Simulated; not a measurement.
Two isomers of C4H5Cl: A = `CC1(Cl)C=C1`, B = `CC1=C(Cl)C1`.

Program: an electronic-structure code. Geometries: PBE0-D4/def2-TZVP. ΔE: electronic, gas phase. CBS: MP2 limit from def2 TZ/QZ plus the TZ coupled-cluster correction, frozen cores. DFT in def2-TZVPP. B3LYP here is the variant with VWN-RPA as its local correlation; programs differ in this.

**Question.** Which isomer does CCSD(T)/CBS put lower? Give the gap. (An estimate is asked.)

**Answer.** The calculation gave: A, by 14.2 kJ/mol.

**Question.** Give E(B) − E(A) in kJ/mol with B3LYP, MP2/def2-TZVPP, PBE-D4, r2SCAN-D4, ωB97M-V, PBE0-D4, B2PLYP. (An estimate is asked.)

**Answer.** Computed: B3LYP 2.8, MP2/def2-TZVPP 9.2, PBE-D4 0.9, r2SCAN-D4 7.6, ωB97M-V 13.1, PBE0-D4 3.9, B2PLYP 6.0. None reverses the order clearly.

Largest T1 diagnostic: 0.010.

The D4 term adds +3.5 kJ/mol with B3LYP and +1.6 kJ/mol with PBE0; it sums over pairs of atoms, weighted by their polarisabilities, and B3LYP, whose exchange is more repulsive, gets the larger term. From PBE to PBE0 (25 % exact exchange), in def2-TZVPP and without D4, E(B) − E(A) moves by +3.5 kJ/mol.

Wall times of runs on species here (10 atoms): PBE-D4/def2-TZVPP single point (2 runs), 2.1 to 2.8 s each; PBE0-D4/def2-TZVP vibrational analysis, 2.4 min. They ran on 4 threads of Arm Neoverse V1 or virtual AMD Turin. The hosts were shared, and the program was a development build.
